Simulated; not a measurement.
Geometry optimisation, RKS LDA/def2-SVP.

input.yaml

```yaml
crystal:
  periodic: [false, false, false]
  atoms:
    - { symbol: O, position_ang: [-0.59441, 1.01302, -1.20775] }
    - { symbol: S, position_ang: [0.76466, 1.00671, -0.34036] }
    - { symbol: C, position_ang: [0.50598, -0.37265, 0.62718] }
    - { symbol: S, position_ang: [1.59202, -0.89079, 1.73923] }
    - { symbol: H, position_ang: [-1.13676, 0.2313, -0.91251] }
    - { symbol: H, position_ang: [-0.43207, -0.87268, 0.44503] }
basis:
  gaussian: { orbitals: def2-SVP }
hamiltonian:
  xc: lda
relax:
  f_tol: 0.015
  max_steps: 40
```

Command:

```bash
$ dft run input.yaml --threads 1 --pin off --max-ram 2048MiB --backend cpu --events-out ev --progress --plain --runs-dir out
```

Q: Where does it end, and by what steps?

A: It converged. After 18 steps the energy has fallen by 0.317 eV; H5 moved furthest, 0.89 Å.

| step | energy less start (eV) | largest force component (eV/Å) | accepted |
| --- | --- | --- | --- |
| 0 | 0.0000 | 2.244 | yes |
| 1 | -0.1097 | 0.725 | yes |
| 2 | -0.1283 | 0.183 | yes |
| 3 | -0.1229 | 0.271 | no |
| 4 | -0.1308 | 0.050 | yes |
| 5 | -0.1329 | 0.075 | yes |
| 6 | -0.1196 | 1.307 | no |
| 7 | -0.1423 | 0.126 | yes |
| 8 | -0.1565 | 0.161 | yes |
| 9 | -0.1795 | 0.486 | yes |
| 10 | -0.1859 | 1.888 | yes |
| 11 | -0.2828 | 0.420 | yes |
| 12 | -0.3125 | 0.250 | yes |
| 13 | -0.3117 | 0.218 | no |
| 14 | -0.3158 | 0.068 | yes |
| 15 | -0.3165 | 0.058 | yes |
| 16 | -0.3138 | 0.206 | no |
| 17 | -0.3167 | 0.067 | yes |
| 18 | -0.3168 | 0.011 | yes |

```xyz
6
Properties=species:S:1:pos:R:3
O -0.869 0.998 -0.932
S 0.687 0.807 -0.363
C 0.533 -0.427 0.811
S 1.816 -0.930 1.677
H -0.950 0.462 -1.750
H -0.518 -0.796 0.907
```

Whether the end is a true minimum wasn't checked by a vibrational analysis.

Run time: 17 s on 1 thread of Intel(R) Xeon(R) Platinum 8559C (Emerald Rapids), with other jobs on the host, peak memory 0.25 GiB.
